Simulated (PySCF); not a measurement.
The vertical singlet excitations below were computed for one of the candidates. Computed with TDDFT CAM-B3LYP/def2-SVPD, vertical, gas phase, core orbitals frozen in the response in PySCF 2.14.0, density-fitted response routines. Geometries: PBE0-D3(BJ)/def2-SVP, one conformer each.

```json
{"state": "S1", "E (eV)": "6.92", "λ (nm)": "179.3", "f": "0.296"}
{"state": "S2", "E (eV)": "7.19", "λ (nm)": "172.4", "f": "0.207"}
{"state": "S3", "E (eV)": "7.44", "λ (nm)": "166.7", "f": "0.074"}
{"state": "S4", "E (eV)": "7.72", "λ (nm)": "160.6", "f": "0.011"}
{"state": "S5", "E (eV)": "7.95", "λ (nm)": "155.9", "f": "0.0046"}
{"state": "S6", "E (eV)": "8.25", "λ (nm)": "150.3", "f": "0.0041"}
{"state": "S7", "E (eV)": "8.34", "λ (nm)": "148.7", "f": "0.023"}
{"state": "S8", "E (eV)": "8.35", "λ (nm)": "148.4", "f": "0.0026"}
{"state": "S9", "E (eV)": "8.52", "λ (nm)": "145.4", "f": "0.034"}
{"state": "S10", "E (eV)": "8.66", "λ (nm)": "143.1", "f": "0.0054"}
```

Triplets computed (Tamm–Dancoff): 4.21, 6.77, 7.26, 7.59 eV.

Orbital energies (eV): HOMO-3 -11.68, HOMO-2 -11.20, HOMO-1 -9.66, HOMO -8.83, LUMO 0.89, LUMO+1 1.60, LUMO+2 1.88.

Task: Which structure fits? All have the formula C4H6O.
A. `C(=C)=COC`
B. `COC1=CC1`
C. `O=C1CCC1`
D. `[C@H]1(CO1)C=C`

Result: D. Its S1, at 6.92 eV, is the highest among the candidates; the nearest of the others has S1 at 6.18 eV. S1 is HOMO→LUMO (72%), HOMO-1→LUMO (23%). Löwdin shares by element: HOMO carbon 67% or more, oxygen 14% (atoms not listed hold the other 19%); LUMO carbon 63% or more, hydrogen 6% or more, oxygen 6% (atoms not listed hold the other 25%). At the same level the other candidates give, for their lowest levels:
- `O=C1CCC1`: 4.32 eV (f 0.000); 7.04 eV (f 0.038); 7.76 eV (f 0.002); 7.90 eV (f 0.001); 7.96 eV (f 0.015); T1 3.79 eV; HOMO -8.69, LUMO 0.44 eV
- `COC1=CC1`: 6.18 eV (f 0.011); 6.57 eV (f 0.120); 6.78 eV (f 0.023); 7.03 eV (f 0.002); 7.53 eV (f 0.011); T1 4.39 eV; HOMO -7.76, LUMO 1.34 eV
- `C=C=COC`: 4.69 eV (f 0.001); 6.37 eV (f 0.017); 6.70 eV (f 0.291); 6.74 eV (f 0.019); 7.03 eV (f 0.010); T1 4.20 eV; HOMO -7.82, LUMO 0.93 eV

The values belong to the conformer `[CH2:1]=[CH:2][C@@H:3]1[CH2:4][O:5]1`: C1–C2–C3–C4 -145°.

Run times: 4 timed runs behind this (TDDFT CAM-B3LYP/def2-SVPD; inputs of 11 atoms) needed 24 to 44 s of wall time each, on one thread of Arm Neoverse V2 or Intel Xeon Platinum 8488C (where recorded). Some hosts were shared, so the times are rough.
